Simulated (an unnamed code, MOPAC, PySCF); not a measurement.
Noncovalent pair: C2H4 (SMILES C=C) (first 6 atoms) with CH2O (SMILES C=O); geometry from B3LYP-D3(BJ)/def2-TZVP, rigid monomers moved along the line of their centres of mass till C2···C7 is 3.75 Å.
(charge 0, multiplicity 1):
```
atom    x (Å)    y (Å)    z (Å)
----  -------  -------  -------
C     -0.6414  -0.4697   0.3149
C      0.2091   0.5451   0.2464
H     -0.3536  -1.4234   0.7403
H     -1.6558  -0.3890  -0.0569
H     -0.0744   1.4980  -0.1843
H      1.2247   0.4600   0.6134
C     -0.0562   0.1595   3.9677
O      0.8361  -0.5547   4.3324
H      0.1009   1.2310   3.7404
H     -1.0919  -0.2084   3.8399
```

Interaction energies are E(AB) − E(A) − E(B) at the monomers' geometry in the complex; basis-set methods are counterpoise corrected. Rows marked so take none.

Cores are frozen in the correlated methods. CBS(a, b) extrapolates the correlation energy as X⁻³ and adds the Hartree–Fock energy of set b. Rows in 3-21G, 6-311+G**, 6-31G* carry no dispersion term and start afresh at each structure (6-31G* with six Cartesian d functions). MP2/6-31G* freezes PySCF's default core. The state that AM1 reach isn't checked.

Run with the unnamed code (Gaussian orbitals); MOPAC for AM1 (differences of heats of formation); PySCF for 3-21G rows, 6-311+G** rows, 6-31G* rows, the dispersion terms. Each number belongs to the level named beside it.

Other levels give for the interaction energy: PBE/def2-TZVPPD -1.04; B3LYP/def2-TZVPPD -0.51; B3LYP-D3(BJ)/def2-TZVPPD -1.58; wB97M-V/def2-TZVPPD -1.46; MP2/CBS(aug-cc-pVDZ, aug-cc-pVTZ) + ΔCCSD(T)/aug-cc-pVDZ -1.43 kcal/mol.

Common cheap choices:

```tsv
level	interaction energy (kcal/mol)	less -1.43 (MP2/CBS(aug-cc-pVDZ, aug-cc-pVTZ) + ΔCCSD(T)/aug-cc-pVDZ)
AM1	0.08	1.51
HF/6-31G*	-0.57	0.86
BP86/6-31G* (no counterpoise)	-0.59	0.84
B3LYP/3-21G (no counterpoise)	-0.94	0.49
B3LYP/6-31G*	-0.44	0.99
B3LYP/6-311+G** (no counterpoise)	-0.58	0.85
M06-2X/6-31G* (no counterpoise)	-1.68	-0.24
MP2/6-31G* (no counterpoise)	-1.39	0.04
```

The unnamed code is a first-principles code.
